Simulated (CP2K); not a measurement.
**GFN1-xTB run of C3H4ClF (SMILES F/C=C/CCl)**

What is the energy difference between two shapes of C3H4ClF at GFN1-xTB? 

The results are computed with CP2K 2026.2.

1 further run of the same task is left out (set aside as unsound or not needed).

## Step 1: The system as given

The species is C3H4ClF (9 atoms), meant as a singlet with charge 0. SMILES: `F/C=C/CCl`. The coordinates come from a GFN2-xTB relaxation. This is one conformer, not always the lowest.

Bond lengths: F1–C2 1.338 Å, C2–C3 1.321 Å, C3–C4 1.483 Å, C4–Cl5 1.802 Å, C2–H6 1.081 Å, C3–H7 1.080 Å, C4–H8 1.089 Å, C4–H9 1.089 Å. Some angles: F1–C2–C3 121.8°, C2–C3–C4 122.9°, C3–C4–Cl5 109.3°, F1–C2–H6 112.1°, C3–C2–H6 126.1°, C2–C3–H7 119.8°, C4–C3–H7 117.2°, C3–C4–H8 111.7°, C3–C4–H9 112.1°, Cl5–C4–H8 106.0°.

## Step 2: Energy and gradient at GFN1-xTB

mol.inp reads:

```
&GLOBAL
 PROJECT mol
 RUN_TYPE ENERGY_FORCE
 PRINT_LEVEL MEDIUM
&END GLOBAL
&FORCE_EVAL
 METHOD QS
 &DFT
  &QS
   METHOD XTB
   EPS_DEFAULT 1.0E-10
   &XTB
    GFN_TYPE 1
    CHECK_ATOMIC_CHARGES F
   &END XTB
  &END QS
  &POISSON
   PERIODIC NONE
   POISSON_SOLVER ANALYTIC
  &END POISSON
  &SCF
   SCF_GUESS ATOMIC
   EPS_SCF 1.0E-06
   MAX_SCF 100
   &DIAGONALIZATION
    ALGORITHM STANDARD
   &END DIAGONALIZATION
   &MIXING
    METHOD DIRECT_P_MIXING
    ALPHA 0.4
   &END MIXING
  &END SCF
  &PRINT
   &MOMENTS
    PERIODIC F
    REFERENCE COM
    MAX_MOMENT 1
   &END MOMENTS
   &MO ON
    ENERGIES T
    OCCUPATION_NUMBERS T
    NDIGITS 6
    &EACH
     QS_SCF 0
    &END EACH
    ADD_LAST NUMERIC
   &END MO
   &HIRSHFELD OFF
   &END HIRSHFELD
  &END PRINT
 &END DFT
 &SUBSYS
  &CELL
   ABC 15.6 14.8 15.5
   PERIODIC NONE
  &END CELL
  &COORD
   SCALED T
   F    0.61554583   0.59519493   0.42483226
   C    0.53875673   0.55824426   0.44002839
   C    0.52239712   0.51351318   0.51192387
   C    0.43760032   0.47277872   0.53083226
   Cl   0.38445417   0.53835439   0.61286710
   H    0.49475353   0.56882804   0.38713290
   H    0.57117853   0.50794899   0.56111290
   H    0.44380288   0.40480507   0.55702258
   H    0.39569840   0.47290236   0.47463097
  &END COORD
 &END SUBSYS
 &PRINT
  &FORCES ON
  &END FORCES
 &END PRINT
&END FORCE_EVAL
```

Launch:

```sh
OMP_NUM_THREADS=1 cp2k.psmp mol.inp > mol.out
```

The program printed:

```text
CP2K| version string:                                       CP2K version 2026.2
[...]
 GLOBAL| Method name                                                        CP2K
[...]
 GLOBAL| Run type                                                   ENERGY_FORCE
[...]
                             - Atoms:                                          9
[...]
                             - Spherical basis functions:                     33
[...]
 Number of electrons:                                                         30
[...]
     1 P_Mix/Diag. 0.40E+00    0.0     0.37072579       -17.8108750771 -1.78E+01
[...]
    11 DIIS/Diag.  0.23E-06    0.0     0.00000031       -17.8574087905 -2.62E-11
  *** SCF run converged in    11 steps ***
[...]
 TB_DIPOLE| Moment [Debye]         -0.78547967      -1.50212902      -0.73505722
 TB_DIPOLE| Derivative [a.u.]       0.00000000       0.00000000       0.00000000
[...]
 ENERGY| Total FORCE_EVAL ( QS ) energy [hartree]            -17.857408790485536
 FORCES| Atomic forces [hartree/bohr]
 FORCES|   Atom     x               y               z               |f|
 FORCES|      1 -4.83879321E-03 -2.74487671E-03  2.21508596E-03   5.98789393E-03
 FORCES|      2  3.44789396E-03  1.88167359E-03 -1.41834891E-03   4.17616833E-03
 FORCES|      3  4.05360322E-03  8.75868461E-04 -1.14127324E-03   4.30131947E-03
 FORCES|      4 -4.73531801E-03  3.90873632E-03  5.66540092E-03   8.35453313E-03
 FORCES|      5  1.28291269E-03 -1.38784688E-03 -1.81049827E-03   2.61722905E-03
 FORCES|      6 -1.09642634E-03  7.80289982E-04 -2.72772574E-03   3.04162636E-03
 FORCES|      7  1.37741633E-03 -6.02028083E-04  2.19332812E-03   2.65902272E-03
 FORCES|      8  4.03611219E-04 -1.11522916E-03 -1.71152423E-03   2.08229519E-03
 FORCES|      9  1.05100143E-04 -1.59658752E-03 -1.26444462E-03   2.03935233E-03
 FORCES| Sum     5.58364119E-18 -7.97972799E-17  1.34657910E-16
 FORCES| Total atomic force                                       1.56625463E-16
[...]
```

It took 0.5 s on 1 thread of Arm Neoverse N1, shared host; peak memory 0.15 GiB.

## Step 3: The distorted shape

job.inp reads:

```
&GLOBAL
    PROJECT_NAME job
    RUN_TYPE ENERGY_FORCE
    PRINT_LEVEL MEDIUM
&END GLOBAL
&FORCE_EVAL
    METHOD Quickstep
    &DFT
        &QS
            METHOD XTB
            EPS_DEFAULT 1.0E-10
            &XTB
                GFN_TYPE 1
                CHECK_ATOMIC_CHARGES F
            &END XTB
        &END QS
        &POISSON
            PERIODIC NONE
            POISSON_SOLVER ANALYTIC
        &END POISSON
        &SCF
            SCF_GUESS ATOMIC
            EPS_SCF 1.0E-06
            MAX_SCF 100
            &DIAGONALIZATION
                ALGORITHM STANDARD
            &END DIAGONALIZATION
            &MIXING
                METHOD DIRECT_P_MIXING
                ALPHA 0.4
            &END MIXING
        &END SCF
        &PRINT
            &MOMENTS
                PERIODIC F
                REFERENCE COM
                MAX_MOMENT 1
            &END MOMENTS
            &MO ON
                ENERGIES T
                OCCUPATION_NUMBERS T
                NDIGITS 6
                &EACH
                    QS_SCF 0
                &END EACH
                ADD_LAST NUMERIC
            &END MO
            &HIRSHFELD OFF
            &END HIRSHFELD
        &END PRINT
    &END DFT
    &SUBSYS
        &CELL
            ABC 15.6 14.8 15.5
            PERIODIC NONE
        &END CELL
        &COORD
            SCALED T
            F    0.61562093   0.59587466   0.42367229
            C    0.53773779   0.55987696   0.43922468
            C    0.51973715   0.51523061   0.51305506
            C    0.43678670   0.47464101   0.53086435
            Cl   0.38437907   0.53961162   0.61292158
            H    0.49197683   0.57232547   0.38707842
            H    0.57066862   0.51100858   0.56240210
            H    0.44301048   0.40412534   0.55569003
            H    0.39588048   0.47620682   0.47716571
        &END COORD
    &END SUBSYS
    &PRINT
        &FORCES ON
        &END FORCES
    &END PRINT
&END FORCE_EVAL
```

Launch:

```sh
OMP_NUM_THREADS=1 cp2k.psmp job.inp > job.out
```

The program printed:

```text
CP2K| version string:                                       CP2K version 2026.2
[...]
 GLOBAL| Method name                                                        CP2K
[...]
 GLOBAL| Run type                                                   ENERGY_FORCE
[...]
                             - Atoms:                                          9
[...]
                             - Spherical basis functions:                     33
[...]
 Number of electrons:                                                         30
[...]
     1 P_Mix/Diag. 0.40E+00    0.0     0.38707400       -17.8062741768 -1.78E+01
[...]
    11 DIIS/Diag.  0.27E-06    0.0     0.00000041       -17.8534035824 -2.58E-11
  *** SCF run converged in    11 steps ***
[...]
 TB_DIPOLE| Moment [Debye]         -0.86871747      -1.49377587      -0.70077291
 TB_DIPOLE| Derivative [a.u.]       0.00000000       0.00000000       0.00000000
[...]
 ENERGY| Total FORCE_EVAL ( QS ) energy [hartree]            -17.853403582391977
 FORCES| Atomic forces [hartree/bohr]
 FORCES|   Atom     x               y               z               |f|
 FORCES|      1 -1.46422596E-02 -6.55169161E-03  4.74688201E-03   1.67288170E-02
 FORCES|      2 -3.80928729E-03 -7.69366335E-03  1.82222996E-02   2.01433693E-02
 FORCES|      3  4.17033060E-02  2.21486664E-02 -2.35360935E-02   5.27605615E-02
 FORCES|      4  4.03836275E-04 -1.64649045E-02  3.13216881E-02   3.53879119E-02
 FORCES|      5 -1.95043556E-03  5.31113431E-05  4.01230706E-03   4.46157233E-03
 FORCES|      6  6.47490065E-03 -1.51162415E-03  2.54062683E-03   7.11787403E-03
 FORCES|      7 -9.91561543E-03 -1.31522458E-03 -7.41635704E-03   1.24519716E-02
 FORCES|      8 -1.11777890E-03  1.35348161E-02 -4.98661176E-03   1.44674453E-02
 FORCES|      9 -1.71466661E-02 -2.19948560E-03 -2.49047412E-02   3.03165306E-02
 FORCES| Sum    -4.75314232E-16 -1.84748050E-16  3.43475248E-16
 FORCES| Total atomic force                                       6.14842019E-16
[...]
```

It took 0.5 s on 1 thread of Arm Neoverse N1, shared host; peak memory 0.15 GiB.

## Step 4: Results

At GFN1-xTB:

| quantity | value |
| --- | --- |
| first shape: total energy | -17.85741 Eh |
| first shape: dipole moment (from atomic charges alone) | 1.85 D |
| first shape: HOMO energy | -12.30 eV |
| first shape: dispersion energy | -7.35 kJ/mol |
| first shape: largest force on an atom | 0.430 eV/Å |
| distorted shape: total energy | -17.85340 Eh |
| distorted shape: dipole moment (from atomic charges alone) | 1.86 D |
| distorted shape: HOMO energy | -12.19 eV |
| distorted shape: dispersion energy | -7.35 kJ/mol |
| distorted shape: largest force on an atom | 2.713 eV/Å |
| energy change with the atoms displaced | 0.109 eV |

What this shows: With the atoms displaced the energy rises by 0.11 eV (10.5 kJ/mol). The first shape isn't relaxed at this level, so the change isn't measured from a minimum. The largest force (first shape) is 0.43 eV/Å: the shape isn't a stationary point for this species at this level. The dipole (first shape) comes from point charges on the atoms alone, without atomic dipoles, so it is partial. The dipole (distorted shape) comes from point charges on the atoms alone, without atomic dipoles, so it is partial.
